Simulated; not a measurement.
in.yaml

```yaml
crystal:
  periodic: [false, false, false]
  atoms:
    - {symbol: Ge, position_ang: [0.009157, -0.059640, 0.286357]}
    - {symbol: N, position_ang: [0.009157, 0.190108, -1.408124]}
    - {symbol: H, position_ang: [0.009157, 1.376540, 0.947272]}
    - {symbol: H, position_ang: [-0.796340, 0.279783, -2.016549]}
basis:
  gaussian: {orbitals: cc-pVDZ}
magnetization: {spin_polarized: true, initial_magnetization: 1}
hamiltonian: {xc: {name: B2PLYP}}
correlation: {electrons: outside_noble_gas}
```

```sh
$ dft run in.yaml --threads 1 --pin off --events-out ev --progress --plain --max-ram 2393MiB
```

Output:

```
551 factors; integrals over basis functions are off by at most 1.2e-3 eV
mean field evaluation 1: about -58014.6299 eV, gradient 3.8e1 eV
mean field evaluation 2: about -58014.6298 eV, gradient 3.8e1 eV
mean field evaluation 4: about -58021.6387 eV, gradient 5.9e0 eV
mean field evaluation 8: about -58022.3027 eV, gradient 3.3e-1 eV
mean field evaluation 16: about -58022.3104 eV, gradient 9.8e-3 eV
mean field evaluation 32: about -58022.1163 eV, gradient 1.3e0 eV
mean field evaluation 64: about -58020.2373 eV, gradient 3.9e0 eV
mean field -58022.31042476 eV, -2132.2805791755 hartree, gradient 1.3e-6 eV, S^2 0.776746; 4 other end points of the search recorded, 0 dependent functions left out
15 core orbitals not correlated: weight in the atoms' cores, before any rotation towards them, 0.995 or more for the frozen orbitals, at most 0.005 for the correlated occupied ones
reference -58022.31054519 eV, -2132.2805836012 hartree; 6, 5 occupied and 30, 31 virtual orbitals, 551 factors
second order -7.92997755 eV of doubles, -0.00000000 eV of singles
Total energy: -58024.45163913 eV, -2132.3592673522 hartree
```

Ran on 1 thread of Intel Xeon Platinum 8488C, shared host: 3.6 s wall, 0.18 GiB peak host memory.
